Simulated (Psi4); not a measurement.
# UHF/STO-3G run of HO2 (hydroperoxy)

What is the vertical electron affinity of HO2 (hydroperoxy) at UHF/STO-3G? Input form: an ASE script.

The results are computed with Psi4 1.11.

## 1. The structure to begin with

HO2: 3 atoms, total charge 0, spin state doublet. SMILES: `[O]O`. The coordinates come from a PBE0-D4/def2-TZVP relaxation.

Bond lengths: O1–O2 1.309 Å, O2–H3 0.975 Å. Angles: O1–O2–H3 105.8°.

## 2. The energy at UHF/STO-3G

run.py

```python
import numpy as np
from ase.calculators.psi4 import Psi4
from ase import Atoms

atoms = Atoms(['O', 'O', 'H'], positions=[
    [-0.355150, 0.941950, -0.088650],
    [-0.244540, -0.359400, -0.172440],
    [0.599690, -0.582550, 0.261090],
])
calc = Psi4(atoms=atoms, method='hf', basis='STO-3G', memory='1600MB', num_threads=1, charge=0, multiplicity=2, label='psi4-calc', reference='uhf')
calc.psi4.set_options({'puream': True, 'e_convergence': 1e-09, 'd_convergence': 1e-08, 'scf_type': 'pk', 'maxiter': 100})
atoms.calc = calc

print(f'energy: {atoms.get_potential_energy():.6f} eV')
```

Run with:

```bash
$ python run.py
```

psi4-calc.dat:

```text
[...]
  Running in c1 symmetry.
[...]
  Nuclear repulsion =   32.530556905833272
[...]
  Multiplicity = 2
[...]
  Nalpha       = 9
  Nbeta        = 8
[...]
    Number of basis functions: 11
[...]
   @UHF iter   1:  -148.09766431087419   -1.21763e+00   2.60514e-02 ADIIS/DIIS
[...]
   @UHF iter  15:  -148.19291408144221   -7.67386e-13   4.67019e-09 DIIS
[...]
   @S^2 Observed:                7.534442475E-01
[...]
    Orbital Energies [Eh]
    ---------------------
    Alpha Occupied:
       1A    -20.362961     2A    -20.358334     3A     -1.496661
       4A     -1.103258     5A     -0.656155     6A     -0.636794
       7A     -0.542861     8A     -0.389579     9A     -0.388329
    Alpha Virtual:
      10A      0.552454    11A      0.635478
    Beta Occupied:
       1A    -20.360695     2A    -20.331638     3A     -1.435614
       4A     -1.004722     5A     -0.635218     6A     -0.517688
[...]
  @UHF Final Energy:  -148.19291408144221
   => Energetics <=
    Nuclear Repulsion Energy =             32.5305569058332722
    One-Electron Energy =                -270.4080375426664773
    Two-Electron Energy =                  89.6845665553910010
    Total Energy =                       -148.1929140814422112
  UHF NO Occupations:
  HONO-2 :    7  A 1.9999661
  HONO-1 :    8  A 1.9983104
[...]
 Multipole Moments:
 ------------------------------------------------------------------------------------
     Multipole            Electronic (a.u.)      Nuclear  (a.u.)        Total (a.u.)
 ------------------------------------------------------------------------------------
 L = 1.  Multiply by 2.5417464519 to convert [e a0] to [Debye]
 Dipole X            :         -0.2961488            0.8172667            0.5211179
 Dipole Y            :          0.6225152           -0.7939080           -0.1713928
 Dipole Z            :         -0.0919311            0.3558174            0.2638863
 Magnitude           :                                                    0.6087490
[...]
```

The script printed:

```text
energy: -4032.534591 eV
```

Run time: 1.8 s. Hardware: 1 thread of AMD EPYC 9R14 (Zen 4), shared host; peak memory 0.19 GiB.

## 3. The singlet anion: energy and gradient at HF/STO-3G

ho2.xyz

```xyz
3
HO2
O     -0.355150     0.941950    -0.088650
O     -0.244540    -0.359400    -0.172440
H      0.599690    -0.582550     0.261090
```

run.py

```python
import numpy as np
from ase.calculators.psi4 import Psi4
from ase.io import read

a = read('ho2.xyz')
calc = Psi4(atoms=a, method='scf', basis='STO-3G', memory='1600MB', num_threads=1, charge=-1, multiplicity=1, label='calc', reference='rhf')
calc.psi4.set_options({'puream': True, 'e_convergence': 1e-09, 'd_convergence': 1e-08, 'scf_type': 'pk'})
a.calc = calc

forces = a.get_forces()
print(f'energy: {a.get_potential_energy():.6f} eV')
print('forces / eV A^-1')
print(np.round(forces, 5))
```

Run with:

```bash
$ python run.py
```

calc.dat:

```text
[...]
  Running in c1 symmetry.
[...]
  Nuclear repulsion =   32.530556905833272
[...]
  Multiplicity = 1
[...]
  Nalpha       = 9
  Nbeta        = 9
[...]
    Number of basis functions: 11
[...]
   @RHF iter   1:  -147.81789618362455   -9.37859e-01   2.65545e-02 ADIIS/DIIS
[...]
   @RHF iter  10:  -147.91240099536961   -3.97904e-13   7.56120e-09 DIIS
[...]
    Orbital Energies [Eh]
    ---------------------
    Doubly Occupied:
       1A    -19.835092     2A    -19.504516     3A     -0.956109
       4A     -0.547869     5A     -0.180345     6A     -0.078788
       7A     -0.019373     8A      0.206343     9A      0.235513
[...]
  @RHF Final Energy:  -147.91240099536961
   => Energetics <=
    Nuclear Repulsion Energy =             32.5305569058332722
    One-Electron Energy =                -279.5254449359276805
    Two-Electron Energy =                  99.0824870347248066
    Total Energy =                       -147.9124009953696088
[...]
 Multipole Moments:
 ------------------------------------------------------------------------------------
     Multipole            Electronic (a.u.)      Nuclear  (a.u.)        Total (a.u.)
 ------------------------------------------------------------------------------------
 L = 1.  Multiply by 2.5417464519 to convert [e a0] to [Debye]
 Dipole X            :         -0.5270427            0.8172667            0.2902240
 Dipole Y            :          0.2636239           -0.7939080           -0.5302841
 Dipole Z            :         -0.2569087            0.3558174            0.0989087
 Magnitude           :                                                    0.6125472
[...]
  -Total Gradient:
     Atom            X                  Y                   Z
    ------   -----------------  -----------------  -----------------
       1        0.022278951138    -0.183993022838    -0.008242887683
       2        0.028704460522     0.160281252972     0.033292733781
       3       -0.050983411660     0.023711769866    -0.025049846098
[...]
```

On the terminal:

```text
energy: -4024.901441 eV
forces / eV A^-1
[[-1.14563  9.4613   0.42387]
 [-1.47604 -8.24199 -1.71198]
 [ 2.62167 -1.21931  1.28811]]
```

It took 1.7 s on 1 thread of AMD EPYC 9R14 (Zen 4), shared host; peak memory 0.19 GiB.

## 4. Summary of results

Level: UHF/STO-3G.

| quantity | value |
| --- | --- |
| doublet HO2: total energy | -148.19291 Eh |
| doublet HO2: dipole moment | 1.55 D |
| doublet HO2: HOMO energy (highest over α and β) | -9.65 eV |
| doublet HO2: LUMO energy (lowest over α and β) | 9.09 eV |
| doublet HO2: ⟨S²⟩ | 0.753 |
| singlet anion: total energy | -147.91240 Eh |
| singlet anion: HOMO energy | 6.41 eV |
| singlet anion: LUMO energy | 27.17 eV |
| singlet anion: HOMO–LUMO gap (to an unbound level, set by the basis) | 20.76 eV |
| singlet anion: largest force on an atom | 9.540 eV/Å |
| vertical electron affinity (to the singlet anion) | -7.633 eV |

In words: The anion lies 7.63 eV (736 kJ/mol) above the neutral: the electron isn't bound at this level, and such a value depends on the basis. Without diffuse functions anions come out too high. Hartree–Fock misses the correlation that binds many anions. In a minimal basis such a difference can be off by several eV, whatever the method. The HOMO (singlet anion) lies at positive energy, 6.41 eV: the electron is unbound at this level or held by a compact basis; values depend on the basis.
